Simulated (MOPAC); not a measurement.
# CH6SSi (SMILES C[SiH2]S): a chain of runs, part 2 of 4

MOPAC 23.2.5.

### 4 Energy and one-electron properties at PM6-D3H4 (run 3)

Contents of run.mop:

```
PM6-D3H4 DENSITY DISP VECTORS 1SCF AUX(PRECISION=6) THREADS=1
job CH6SSi

C     -0.708244 +1     0.804631 +1    -0.810919 +1
Si     0.473050 +1    -0.380625 +1    -0.032790 +1
S     -0.032962 +1    -0.555267 +1     2.063602 +1
H     -1.765215 +1     0.451690 +1    -0.707839 +1
H     -0.459536 +1     0.885624 +1    -1.901920 +1
H     -0.626379 +1     1.820097 +1    -0.347277 +1
H      1.860566 +1     0.097509 +1    -0.153911 +1
H      0.386266 +1    -1.708499 +1    -0.663575 +1
H      0.918521 +1    -1.431284 +1     2.472546 +1
```

On the command line:

```console
$ mopac run.mop
```

run.out:

```text
MOPAC v23.2.5
PM6-D3H4 CALCULATION RESULTS

 *  PM6-D3H4   - CORRECT DISPERSION AND HYDROGEN BOND TERMS USING THE D3H4 METHOD
 *  1SCF       - DO 1 SCF AND THEN STOP
 *  THREADS=1  - MULTI-THREADING NOT USED
 *  AUX        - OUTPUT AUXILIARY INFORMATION
 *  VECTORS    - FINAL EIGENVECTORS TO BE PRINTED
 *  DENSITY    - FINAL DENSITY MATRIX TO BE PRINTED
 *  DISP       - PRINT DISPERSION AND HYDROGEN BOND ENERGIES
PM6-D3H4 DENSITY DISP VECTORS 1SCF AUX(PRECISION=6) THREADS=1
 job CH6SSi

   ATOM   CHEMICAL          X               Y               Z
  NUMBER   SYMBOL      (ANGSTROMS)     (ANGSTROMS)     (ANGSTROMS)

     1       C         -0.70824400  *   0.80463100  *  -0.81091900  *
     2      Si          0.47305000  *  -0.38062500  *  -0.03279000  *
     3       S         -0.03296200  *  -0.55526700  *   2.06360200  *
     4       H         -1.76521500  *   0.45169000  *  -0.70783900  *
     5       H         -0.45953600  *   0.88562400  *  -1.90192000  *
     6       H         -0.62637900  *   1.82009700  *  -0.34727700  *
     7       H          1.86056600  *   0.09750900  *  -0.15391100  *
     8       H          0.38626600  *  -1.70849900  *  -0.66357500  *
     9       H          0.91852100  *  -1.43128400  *   2.47254600  *

          CARTESIAN COORDINATES

    NO.       ATOM           X           Y           Z

     1         C         -0.7082      0.8046     -0.8109
     2        Si          0.4731     -0.3806     -0.0328
     3         S         -0.0330     -0.5553      2.0636
     4         H         -1.7652      0.4517     -0.7078
     5         H         -0.4595      0.8856     -1.9019
     6         H         -0.6264      1.8201     -0.3473
     7         H          1.8606      0.0975     -0.1539
     8         H          0.3863     -1.7085     -0.6636
     9         H          0.9185     -1.4313      2.4725

           Empirical Formula: C H6 Si S  =     9 atoms

      MOLECULAR POINT GROUP   :   Cs

      RHF CALCULATION, NO. OF DOUBLY OCCUPIED LEVELS = 10

 -------------------------------------------------------------------------------
 PM6-D3H4 DENSITY DISP VECTORS 1SCF AUX(PRECISION=6) THREADS=1
 job CH6SSi

     1SCF WAS SPECIFIED, SO BFGS WAS NOT USED
     SCF FIELD WAS ACHIEVED

                              PM6-D3H4 CALCULATION

          FINAL HEAT OF FORMATION =        -20.81712 KCAL/MOL =     -87.09882 KJ/MOL

          TOTAL ENERGY            =     -10434.55974 KCAL/MOL = ELECTRONIC ENERGY + CORE-CORE REPULSION
          ENERGY OF ATOMS         =      10409.55107 KCAL/MOL
                              SUM =        -25.00867 KCAL/MOL
          DISPERSION ENERGY       =         -0.60527 KCAL/MOL
          H - H CORRECTION ENERGY =          4.79682 KCAL/MOL
                              SUM =        -20.81712 KCAL/MOL = FINAL HEAT OF FORMATION

          TOTAL ENERGY            =       -452.48534 EV
          ELECTRONIC ENERGY       =      -1304.17678 EV
          CORE-CORE REPULSION     =        851.69144 EV
          COSMO AREA              =        117.99 SQUARE ANGSTROMS
          COSMO VOLUME            =        108.33 CUBIC ANGSTROMS

          IONIZATION POTENTIAL    =          9.145989 EV
          HOMO LUMO ENERGIES (EV) =         -9.146 -0.074
          NO. OF FILLED LEVELS    =         10
          MOLECULAR WEIGHT        =         78.2039         POINT GROUP:  Cs

          MOLECULAR DIMENSIONS (Angstroms)

            Atom       Atom       Distance
            H     9    H     5     5.13839
            H     6    H     8     3.32230
            H     7    H     4     3.25145

          SCF CALCULATIONS        =          1

          WALL-CLOCK TIME         =      0.008 SECONDS
          COMPUTATION TIME        =      0.008 SECONDS

   ATOM   CHEMICAL          X               Y               Z
  NUMBER   SYMBOL      (ANGSTROMS)     (ANGSTROMS)     (ANGSTROMS)

     1       C         -0.70824400  *   0.80463100  *  -0.81091900  *
     2      Si          0.47305000  *  -0.38062500  *  -0.03279000  *
     3       S         -0.03296200  *  -0.55526700  *   2.06360200  *
     4       H         -1.76521500  *   0.45169000  *  -0.70783900  *
     5       H         -0.45953600  *   0.88562400  *  -1.90192000  *
     6       H         -0.62637900  *   1.82009700  *  -0.34727700  *
     7       H          1.86056600  *   0.09750900  *  -0.15391100  *
     8       H          0.38626600  *  -1.70849900  *  -0.66357500  *
     9       H          0.91852100  *  -1.43128400  *   2.47254600  *

                             CARTESIAN COORDINATES

   1    C       -0.708244000     0.804631000    -0.810919000
   2   Si        0.473050000    -0.380625000    -0.032790000
   3    S       -0.032962000    -0.555267000     2.063602000
   4    H       -1.765215000     0.451690000    -0.707839000
   5    H       -0.459536000     0.885624000    -1.901920000
   6    H       -0.626379000     1.820097000    -0.347277000
   7    H        1.860566000     0.097509000    -0.153911000
   8    H        0.386266000    -1.708499000    -0.663575000
   9    H        0.918521000    -1.431284000     2.472546000

           Empirical Formula: C H6 Si S  =     9 atoms

      MOLECULAR POINT GROUP   :   Cs

                EIGENVECTORS

   Root No.       2         3         4         5         6         7         8         9

                 2 a'      3 a'      4 a'      1 a"      5 a'      2 a"      6 a'      7 a'

               -24.748   -17.182   -14.187   -14.067   -13.042   -11.518   -11.089    -9.851

  S   C    1    0.7146   -0.1341   -0.0096   -0.0001    0.0194   -0.0002   -0.1106    0.0058
  Px  C    1   -0.0148    0.2067   -0.2902    0.4523   -0.2118    0.1421   -0.4740    0.0108
  Py  C    1    0.0176   -0.1948    0.0587    0.5580    0.0837    0.1783    0.4799   -0.0335
  Pz  C    1   -0.0188    0.0922    0.5981    0.1644    0.3009    0.0499   -0.3286    0.0862
  S  Si    2    0.2744    0.6873    0.0294    0.0002    0.0503    0.0000   -0.0185   -0.0303
  Px Si    2   -0.1388    0.1415   -0.1338    0.1620    0.1360   -0.3304    0.2960    0.1062
  Py Si    2    0.1469   -0.1025    0.0534    0.2000   -0.0906   -0.4080   -0.2645    0.0065
  Pz Si    2   -0.1182   -0.0465    0.1847    0.0581   -0.0670   -0.1150    0.0897   -0.3278
  x2 Si    2   -0.0005   -0.0001    0.0258   -0.0337   -0.0024   -0.2957    0.0051    0.0098
  xz Si    2    0.0445   -0.0103   -0.0605   -0.0412    0.0418   -0.0019   -0.1237    0.0112
  z2 Si    2   -0.0293   -0.0460   -0.0231   -0.0232   -0.1247    0.0306    0.0143   -0.2177
  yz Si    2   -0.0396    0.0433    0.0484   -0.0385    0.0315    0.1038    0.1470    0.1064
  xy Si    2   -0.0631    0.0392   -0.0400    0.0060    0.0038   -0.0782    0.1877    0.0193
  S   S    3   -0.0689   -0.1252    0.0560   -0.0003   -0.2174    0.0000    0.0295    0.2318
  Px  S    3   -0.0220    0.0081   -0.1895    0.0426    0.3872   -0.1449   -0.0510   -0.4338
  Py  S    3    0.0308    0.0569    0.2117    0.0543   -0.3896   -0.1819    0.0763    0.1629
  Pz  S    3   -0.0465   -0.2301   -0.2177    0.0136    0.2874   -0.0483   -0.1314    0.6745
  x2  S    3   -0.0008    0.0015   -0.0061    0.0016    0.0116   -0.0113   -0.0004   -0.0171
  xz  S    3   -0.0020   -0.0251   -0.0280   -0.0046    0.0584    0.0106   -0.0284    0.0392
  z2  S    3    0.0077    0.0368    0.0461   -0.0028   -0.0779    0.0075    0.0257   -0.0576
  yz  S    3   -0.0009    0.0063    0.0165   -0.0061   -0.0438    0.0170    0.0203    0.0141
  xy  S    3    0.0046    0.0167    0.0591    0.0023   -0.1248   -0.0073    0.0367    0.0555
  S   H    4    0.3305   -0.1363    0.2116   -0.4067    0.1494   -0.1300    0.1415    0.0087
  S   H    5    0.3374   -0.0909   -0.4509   -0.0137   -0.2283   -0.0029    0.1351   -0.0550
  S   H    6    0.3307   -0.1350    0.1902    0.4201    0.1383    0.1347    0.1406    0.0073
  S   H    7    0.0607    0.3565   -0.0588    0.1328    0.1253   -0.4780    0.2090    0.1785
  S   H    8    0.0606    0.3565   -0.0561   -0.1335    0.1233    0.4805    0.2052    0.1768
  S   H    9   -0.0410   -0.0928   -0.2472   -0.0008    0.4712    0.0010   -0.1137   -0.1196

   Root No.      10        11        12        13        14        15        16        17

                 3 a"      8 a'      9 a'     10 a'     11 a'      4 a"      5 a"     12 a'

                -9.146    -0.074     0.277     0.732     1.022     1.047     1.518     1.633

  S   C    1   -0.0006    0.0232    0.1230   -0.0666    0.0413   -0.0021   -0.0001    0.0244
  Px  C    1   -0.0060    0.0126    0.0749   -0.0621    0.0624   -0.0281    0.0334    0.0448
  Py  C    1   -0.0052    0.0117   -0.0905    0.0565   -0.0621   -0.0273    0.0416   -0.0351
  Pz  C    1   -0.0025   -0.0793    0.1023   -0.0228    0.0266   -0.0097    0.0118   -0.0041
  S  Si    2    0.0001    0.1998   -0.1792    0.1477   -0.2577    0.0126    0.0006   -0.0947
  Px Si    2   -0.0217   -0.0362    0.4478   -0.1937   -0.0655    0.2541   -0.2513   -0.1099
  Py Si    2   -0.0258   -0.1837   -0.3315    0.1812    0.0819    0.3048   -0.3094    0.0464
  Pz Si    2   -0.0074    0.7544   -0.1091   -0.0690   -0.0073    0.0893   -0.0883    0.1370
  x2 Si    2   -0.1166   -0.0601    0.0096   -0.1229   -0.1676   -0.1317    0.7578    0.1496
  xz Si    2    0.0936    0.3086    0.1861    0.1075    0.4469    0.3785    0.3744   -0.2864
  z2 Si    2    0.0729   -0.2572    0.0403    0.2620   -0.3935    0.2883    0.1563   -0.3951
  yz Si    2    0.1614   -0.1338   -0.2881   -0.0754    0.0236    0.5572    0.1945    0.3650
  xy Si    2   -0.0663   -0.0574   -0.4129    0.4535    0.4179   -0.2128    0.0633   -0.2148
  S   S    3   -0.0002   -0.1106    0.0964    0.0055    0.0728   -0.0041    0.0001    0.0051
  Px  S    3    0.5766   -0.1498    0.1591    0.1782    0.1101   -0.1401    0.0092    0.1904
  Py  S    3    0.7183    0.0339   -0.1148   -0.2135   -0.0331   -0.1617    0.0131   -0.1467
  Pz  S    3    0.1980    0.3167   -0.0440    0.2470   -0.2511   -0.0337    0.0037   -0.0230
  x2  S    3    0.0353    0.0145    0.0160   -0.0264   -0.0034   -0.0049    0.1058   -0.1781
  xz  S    3   -0.0195   -0.0766   -0.2467   -0.2684    0.0464   -0.2385    0.0179    0.2362
  z2  S    3   -0.0161    0.0638    0.0541    0.3793   -0.4257   -0.1310    0.0017    0.1432
  yz  S    3   -0.0376    0.0337    0.2465    0.1411    0.1746   -0.3100   -0.0112   -0.0937
  xy  S    3    0.0174    0.0147    0.2706    0.4162    0.0936    0.0790    0.0190    0.5614
  S   H    4    0.0017   -0.0093    0.0407    0.0139    0.0029    0.0076   -0.1224   -0.0490
  S   H    5    0.0005    0.0734   -0.0255   -0.0690   -0.0166    0.0024   -0.0029    0.0968
  S   H    6   -0.0018   -0.0074    0.0390    0.0124    0.0026   -0.0093    0.1254   -0.0446
  S   H    7   -0.1567   -0.0634    0.0063   -0.0313    0.1321   -0.0760    0.0569    0.0486
  S   H    8    0.1575   -0.0635    0.0074   -0.0304    0.1389    0.0630   -0.0578    0.0474
  S   H    9    0.0002    0.0358   -0.2542   -0.1713   -0.1153    0.0072    0.0002   -0.0754

              NET ATOMIC CHARGES AND DIPOLE CONTRIBUTIONS

  ATOM NO.   TYPE          CHARGE      No. of ELECS.   s-Pop       p-Pop       d-Pop
    1          C          -0.780821        4.7808     1.08564     3.69518
    2         Si           0.453236        3.5468     1.16909     1.68749     0.69019
    3          S          -0.507967        6.5080     1.91142     4.49121     0.10534
    4          H           0.204650        0.7954     0.79535
    5          H           0.201756        0.7982     0.79824
    6          H           0.204634        0.7954     0.79537
    7          H           0.005646        0.9944     0.99435
    8          H           0.005726        0.9943     0.99427
    9          H           0.213140        0.7869     0.78686
 DIPOLE           X         Y         Z       TOTAL
 POINT-CHG.     1.972    -0.910    -2.436     3.264
 HYBRID        -1.292     0.889     0.572     1.669
 SUM            0.680    -0.021    -1.865     1.985

                     DENSITY MATRIX IS

               S  C  1   PX  C  1   PY  C  1   PZ  C  1    S Si  2   PX Si  2
 ------------------------------------------------------------------------------
  S  C    1   1.085642
 PX  C    1   0.025961   1.243295
 PY  C    1  -0.027999  -0.050885   1.246917
 PZ  C    1   0.023669   0.040657  -0.036314   1.204967
  S Si    2   0.226426   0.257001  -0.265641   0.195734   1.169089
 PX Si    2  -0.295041  -0.143050   0.287805  -0.204009   0.095500   0.622768
 PY Si    2   0.290160   0.276590  -0.139688   0.184317  -0.063460   0.072720
 PZ Si    2  -0.174344  -0.164724   0.153062   0.074616  -0.051471   0.020753
 X2 Si    2  -0.001948  -0.131760  -0.134949  -0.012304   0.000318   0.187105
 XZ Si    2   0.095128   0.090164  -0.161278   0.017554   0.008327  -0.073570
 Z2 Si    2  -0.035283   0.017454   0.004671  -0.159694  -0.059296  -0.104980
 YZ Si    2  -0.100613  -0.166747   0.119311   0.004392   0.026492   0.041369
 XY Si    2  -0.140954  -0.153739   0.136844  -0.161517   0.009270   0.211964
  S  S    3  -0.009664  -0.001747   0.009766  -0.029152   0.083501  -0.081157
 PX  S    3   0.000435  -0.018818   0.005789  -0.031000   0.101922   0.118452
 PY  S    3  -0.012607  -0.016227  -0.009264  -0.001039   0.025056   0.036618
 PZ  S    3   0.041988   0.045318  -0.063429   0.070589  -0.386056   0.181672
 X2  S    3  -0.000896  -0.002918  -0.001318  -0.003271   0.004464   0.007789
 XZ  S    3   0.013612   0.008112  -0.014830   0.022256  -0.031493   0.000552
 Z2  S    3  -0.009197  -0.004617   0.006595  -0.012152   0.051968  -0.027349
 YZ  S    3  -0.009929  -0.007699   0.010476  -0.016828   0.000121  -0.010326
 XY  S    3  -0.012909  -0.008670   0.011391  -0.016829   0.004392  -0.006702
  S  H    4   0.481147  -0.790765  -0.250864   0.067943   0.022585  -0.107878
  S  H    5   0.476568   0.168486   0.073021  -0.809006   0.012071   0.004372
  S  H    6   0.480882   0.050831   0.760579   0.334661   0.022390  -0.012618
  S  H    7  -0.044229  -0.080968   0.044631  -0.040130   0.525777   0.658978
  S  H    8  -0.044280  -0.050437   0.082449  -0.029320   0.525933  -0.078053
  S  H    9   0.033419   0.014917  -0.022793   0.036431  -0.009026   0.068757

              PY Si  2   PZ Si  2   X2 Si  2   XZ Si  2   Z2 Si  2   YZ Si  2
 ------------------------------------------------------------------------------
 PY Si    2   0.641163
 PZ Si    2   0.066642   0.423559
 X2 Si    2   0.234226   0.070577   0.205893
 XZ Si    2   0.047582  -0.078523  -0.022365   0.067392
 Z2 Si    2  -0.029619   0.172546  -0.038112  -0.004432   0.153922
 YZ Si    2  -0.205238  -0.059891  -0.090485  -0.008058  -0.023964   0.156449
 XY Si    2  -0.060955   0.036861   0.061537  -0.059883  -0.016686   0.025932
  S  S    3   0.004656   0.218370   0.010457  -0.063544   0.074999   0.016566
 PX  S    3   0.023579   0.228721  -0.071994   0.156233   0.188792   0.050052
 PY  S    3   0.188539   0.035022  -0.047113   0.061960   0.092556   0.248146
 PZ  S    3   0.073541  -0.563958  -0.019257   0.137174  -0.317923   0.140514
 X2  S    3   0.004594   0.010489  -0.002385   0.007744   0.009417   0.005445
 XZ  S    3  -0.003116  -0.047770  -0.002655   0.013081  -0.030313  -0.004873
 Z2  S    3  -0.006952   0.062643   0.001382  -0.022598   0.037464  -0.005966
 YZ  S    3  -0.016493  -0.000712   0.000633  -0.016851  -0.001043   0.000574
 XY  S    3   0.014931   0.001364   0.005175  -0.021508   0.003045   0.026052
  S  H    4  -0.011592   0.001109   0.115476   0.017927  -0.040204   0.039558
  S  H    5   0.035371  -0.145167  -0.019608   0.033614   0.095741  -0.064282
  S  H    6   0.103377   0.030463  -0.097048  -0.050046  -0.058632   0.026515
  S  H    7   0.257519  -0.027357   0.312144  -0.071707  -0.190962  -0.033367
  S  H    8  -0.644737  -0.281810  -0.309918   0.005863  -0.073113   0.286185
  S  H    9  -0.057250   0.006657  -0.018516   0.083305  -0.014301  -0.065835

              XY Si  2    S  S  3   PX  S  3   PY  S  3   PZ  S  3   X2  S  3
 ------------------------------------------------------------------------------
 XY Si    2   0.106530
  S  S    3   0.013830   1.911424
 PX  S    3  -0.067547  -0.155003   1.499077
 PY  S    3  -0.050591   0.097776   0.331757   1.584982
 PZ  S    3  -0.034417   0.095867  -0.042463   0.169628   1.407149
 X2  S    3  -0.002929  -0.008880   0.071056   0.037368   0.000554   0.003700
 XZ  S    3  -0.007287   0.000850  -0.000544  -0.084782   0.108607  -0.001291
 Z2  S    3   0.005991   0.002517  -0.051243   0.043999  -0.174036  -0.001645
 YZ  S    3   0.009365   0.011808  -0.105241  -0.009765  -0.037079  -0.004794
 XY  S    3   0.009818   0.046708  -0.153858   0.179450  -0.029984  -0.004220
  S  H    4   0.000432  -0.004462   0.006802   0.004726  -0.000125   0.001454
  S  H    5   0.033467   0.023227   0.014138  -0.001029  -0.035288   0.001202
  S  H    6  -0.029184  -0.004007  -0.002754  -0.007775  -0.004000  -0.002108
  S  H    7   0.208355  -0.003358  -0.075990  -0.030750   0.097030  -0.001388
  S  H    8   0.011963  -0.003410  -0.014870   0.044807   0.117945  -0.001623
  S  H    9  -0.025989   0.225783   0.644531  -0.587820   0.256911   0.019420

              XZ  S  3   Z2  S  3   YZ  S  3   XY  S  3    S  H  4    S  H  5
 ------------------------------------------------------------------------------
 XZ  S    3   0.015402
 Z2  S    3  -0.018739   0.027807
 YZ  S    3  -0.004596   0.009726   0.009299
 XY  S    3  -0.017473   0.021019   0.014913   0.049128
  S  H    4   0.004759  -0.002218  -0.002341  -0.003178   0.795350
  S  H    5  -0.010090   0.005759   0.007216   0.007197   0.038322   0.798244
  S  H    6   0.002747  -0.002767  -0.002985  -0.003265   0.041182   0.038243
  S  H    7  -0.003071  -0.010485  -0.001680   0.010205   0.034765   0.008341
  S  H    8   0.007138  -0.004227   0.010656   0.006207   0.002608   0.007987
  S  H    9   0.072708  -0.095990  -0.063080  -0.182939   0.011095  -0.015934

               S  H  6    S  H  7    S  H  8    S  H  9
 ------------------------------------------------------
  S  H    6   0.795366
  S  H    7   0.002235   0.994354
  S  H    8   0.034806  -0.094161   0.994274
  S  H    9   0.010532   0.002337   0.002765   0.786860

          ATOMIC ORBITAL ELECTRON POPULATIONS

     Atom    s        px        py        pz      x^2-y^2     xz        z^2       yz        xy
    1  C   1.08564   1.24330   1.24692   1.20497
    2 Si   1.16909   0.62277   0.64116   0.42356   0.20589   0.06739   0.15392   0.15645   0.10653
    3  S   1.91142   1.49908   1.58498   1.40715   0.00370   0.01540   0.02781   0.00930   0.04913
    4  H   0.79535
    5  H   0.79824
    6  H   0.79537
    7  H   0.99435
    8  H   0.99427
    9  H   0.78686

 *                    *
 * JOB ENDED NORMALLY *
 *                    *

 TOTAL JOB TIME:             0.02 SECONDS

 == MOPAC DONE ==
```

It took 0.04 s on 1 thread of Intel Xeon 6975P-C (Granite Rapids), shared host.

Atomic charges (e):

| atom | program's own |
| --- | --- |
| C1 | -0.781 |
| Si2 | +0.453 |
| S3 | -0.508 |
| H4 | +0.205 |
| H5 | +0.202 |
| H6 | +0.205 |
| H7 | +0.006 |
| H8 | +0.006 |
| H9 | +0.213 |

(Part 2 of 4 ends here.)
